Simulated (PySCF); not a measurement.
An unknown gives this computed stick spectrum. Level of theory: TDDFT CAM-B3LYP/def2-SVPD, vertical, gas phase, core orbitals frozen in the response (PySCF). Geometries: GFN2-xTB, one conformer each.

```csv
state,λ (nm),f
S1,476.1,0.0000
S2,211.8,0.246
S3,207.1,0.057
S4,194.0,0.0003
S5,189.6,0.0086
S6,176.0,0.0006
S7,174.7,0.0002
S8,174.0,0.015
```

Question: Which structure fits? All have the formula C4H8S.
A. `C/C=C/SC`
B. `CSC1CC1`
C. `CCC(C)=S`

Answer: C. Its S1, at 2.60 eV, is the lowest among the candidates; the nearest of the others has S1 at 5.35 eV. S1 is HOMO→LUMO (99%). S1 has the pattern of n→π* at C=S. At the same level the other candidates give, for their lowest levels:
- `C/C=C/SC`: 232 nm (f 0.000); 213 nm (f 0.007); 209 nm (f 0.334); 204 nm (f 0.011); 186 nm (f 0.000); T1 3.95 eV; HOMO -7.21, LUMO 1.23 eV
- `CSC1CC1`: 228 nm (f 0.001); 198 nm (f 0.033); 191 nm (f 0.012); 185 nm (f 0.029); 171 nm (f 0.006); T1 5.00 eV; HOMO -7.64, LUMO 1.27 eV

Conformer computed: `[CH3:1][CH2:2][C:3]([CH3:4])=[S:5]`: C1–C2–C3–C4 -176°.
Triplets come from the Tamm–Dancoff approximation.

Timing: 3 timed runs behind this (TDDFT CAM-B3LYP/def2-SVPD; inputs of 13 atoms) took 19 to 22 s of wall time each, on one thread (processor not recorded).
